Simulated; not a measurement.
Input file for the program: R-PBE/def2-TZVPPD on CH2O2 (SMILES O=CO) with ghost functions. Files ending in .json are basis or fitting sets from the Basis Set Exchange.

Input:
```yaml
crystal:
  periodic: [false, false, false]
  atoms:
    - {symbol: O, position_ang: [0.93794266, 0.14230294, 3.73155018]}
    - {symbol: C, position_ang: [0.06477303, 0.42683182, 4.50336349]}
    - {symbol: O, position_ang: [-1.22920204, 0.56812499, 4.19078299]}
    - {symbol: H, position_ang: [0.21308397, 0.61007662, 5.57505572]}
    - {symbol: H, position_ang: [-1.32833920, 0.39955201, 3.23527922]}
basis:
  gaussian:
    orbitals: def2-TZVPPD.json
    ghost_atoms:
      - {symbol: Si, position_ang: [0.10655027, -0.31917526, 0.64220098]}
      - {symbol: H, position_ang: [-0.27518128, -0.53061173, -0.77427612]}
      - {symbol: H, position_ang: [0.68623971, -1.55908719, 1.19231386]}
      - {symbol: H, position_ang: [-1.14324738, 0.00998596, 1.38020952]}
      - {symbol: H, position_ang: [1.04486590, 0.81481815, 0.74117111]}
hamiltonian:
  xc: {name: PBE}
scf: {lower_state_search: off}
```

Program output:

```
WARN dft: RAYON_NUM_THREADS=2 ignored (pool sized by the plan → 2); use --threads N
Functional definition: PBE
these checks for a lower state are left out or cut short: stability, starts, cluster_reference, orbital_swaps, neighbouring_geometries, increment
integrals: 0.18 GiB planned
1170 factors; their error is unknown
mean field: 1.34 GiB planned
mean field evaluation 1: about -5154.4061 eV, gradient 6.2e1 eV
mean field evaluation 2: about -5131.0096 eV, gradient 1.2e2 eV
mean field evaluation 4: about -5160.3614 eV, gradient 1.3e1 eV
mean field evaluation 8: about -5160.6194 eV, gradient 1.4e-1 eV
mean field evaluation 16: about -5160.6071 eV, gradient 4.8e-5 eV
mean field -5160.60706623 eV, -189.6488116988 hartree, gradient 2.0e-6 eV, S^2 0.000000; 0 other end points of the search recorded, 0 dependent functions left out
reference -5160.60711613 eV, -189.6488135327 hartree; 12, 12 occupied and 255, 255 virtual orbitals, 1170 factors
Total energy: -5160.60711613 eV, -189.6488135327 hartree
Checks for a lower state left out: stability, starts, cluster_reference, orbital_swaps, neighbouring_geometries, increment
```

The calculation finished and met its thresholds.

Cost: about 4 core-seconds (a rough figure).
